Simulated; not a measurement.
Input file:

```yaml
crystal:
  periodic: [false, false, false]
  atoms:
    - {symbol: Ge, position_ang: [0.000000, 0.004847, 1.021232]}
    - {symbol: O, position_ang: [0.000000, -0.359730, -0.718378]}
    - {symbol: Si, position_ang: [0.000000, 0.137734, -2.282184]}
    - {symbol: H, position_ang: [0.000000, 1.522968, 1.396565]}
basis:
  gaussian: {orbitals: cc-pVDZ}
magnetization: {spin_polarized: false, initial_magnetization: 5}
correlation: {method: mp2, electrons: outside_noble_gas}
```

```sh
$ dft run in.yaml --threads 1 --pin off --events-out ev --progress --plain --max-ram 2393MiB
```

Roughly how long does this take on 1 thread of AMD EPYC 7R43, shared host, and how much host memory?

6.5 s wall and 0.15 GiB.

```
683 factors; integrals over basis functions are off by at most 1.1e-3 eV
mean field evaluation 1: about -66380.2351 eV, gradient 2.8e1 eV
mean field evaluation 2: about -66380.2435 eV, gradient 2.8e1 eV
mean field evaluation 4: about -66383.2110 eV, gradient 4.8e0 eV
mean field evaluation 8: about -66383.3816 eV, gradient 1.2e-1 eV
mean field evaluation 16: about -66380.5883 eV, gradient 1.9e-1 eV
mean field evaluation 32: about -66380.6553 eV, gradient 1.4e0 eV
mean field evaluation 64: about -66379.4700 eV, gradient 8.7e0 eV
mean field -66383.38185607 eV, -2439.5442869384 hartree, gradient 3.1e-6 eV, S^2 8.750000; 6 other end points of the search recorded, 0 dependent functions left out
20 core orbitals not correlated: weight in the atoms' cores, before any rotation towards them, 0.993 or more for the frozen orbitals, at most 0.006 for the correlated occupied ones
reference -66383.38185607 eV, -2439.5442869384 hartree; 10, 5 occupied and 34, 39 virtual orbitals, 683 factors
second order -7.51171343 eV of doubles, -0.05974495 eV of singles
Total energy: -66390.95331446 eV, -2439.8225329021 hartree
```
